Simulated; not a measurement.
A run for the program: R-B3LYP/def2-TZVPPD on CH4O (SMILES CO) with ghost functions, monomers drawn apart or pushed together. Files ending in .json are basis or fitting sets from the Basis Set Exchange.

Input:
```yaml
crystal:
  periodic: [false, false, false]
  atoms:
    - {symbol: C, position_ang: [-0.53001472, 0.50341442, 6.36417205]}
    - {symbol: O, position_ang: [0.44151972, -0.30350888, 5.70908447]}
    - {symbol: H, position_ang: [-1.52886139, 0.36959531, 5.93610209]}
    - {symbol: H, position_ang: [-0.22773026, 1.53874650, 6.21708692]}
    - {symbol: H, position_ang: [-0.56986567, 0.30070844, 7.43900935]}
    - {symbol: H, position_ang: [0.20393464, -1.22941513, 5.82194673]}
basis:
  gaussian:
    orbitals: def2-TZVPPD.json
    ghost_atoms:
      - {symbol: Si, position_ang: [0.07789432, 0.11017573, 0.28409625]}
      - {symbol: H, position_ang: [-1.12810851, -0.52551702, 0.86186070]}
      - {symbol: H, position_ang: [0.30971708, 1.43223084, 0.90175857]}
      - {symbol: H, position_ang: [-0.16681850, 0.30886611, -1.16749327]}
      - {symbol: H, position_ang: [1.25435851, -0.76945553, 0.44246395]}
hamiltonian:
  xc: {name: B3LYP}
scf: {lower_state_search: off}
```

The log:

```
WARN dft: RAYON_NUM_THREADS=1 ignored (pool sized by the plan → 1); use --threads N
Functional definition: B3LYP
these checks for a lower state are left out or cut short: stability, starts, cluster_reference, orbital_swaps, neighbouring_geometries, increment
integrals: 0.14 GiB planned
1104 factors; their error is unknown
mean field: 1.19 GiB planned
mean field evaluation 1: about -3145.1017 eV, gradient 5.3e1 eV
mean field evaluation 2: about -3137.3815 eV, gradient 8.3e1 eV
mean field evaluation 4: about -3150.5273 eV, gradient 3.7e0 eV
mean field evaluation 8: about -3150.5474 eV, gradient 3.4e-2 eV
mean field -3150.54743019 eV, -115.7804825416 hartree, gradient 4.3e-6 eV, S^2 0.000000; 0 other end points of the search recorded, 0 dependent functions left out
reference -3150.54765640 eV, -115.7804908546 hartree; 9, 9 occupied and 252, 252 virtual orbitals, 1104 factors
Total energy: -3150.54765640 eV, -115.7804908546 hartree
Checks for a lower state left out: stability, starts, cluster_reference, orbital_swaps, neighbouring_geometries, increment
```

The run converged.

Cost: roughly 3.0 core-seconds.
